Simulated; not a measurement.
## Surface energy of the (100) face (lowest termination tried) of rock-salt LiF at several levels of theory

No measured value is used here.

Put these levels in order of the surface energy of the (100) face (lowest termination tried) that they give for rock-salt LiF, smallest first: PBE, PBEsol, RPBE, r²SCAN.

RPBE (0.21 J/m²), PBE (0.30 J/m²), PBEsol (0.35 J/m²), r²SCAN (0.43 J/m²)

Computed faces are unreconstructed. RPBE: the PAW data were made under another functional than the one run. Each level is taken at its own relaxed cell. The program's density-functional and Hartree–Fock values are scalar-relativistic unless marked +SOC, with PAW data made under PBE.
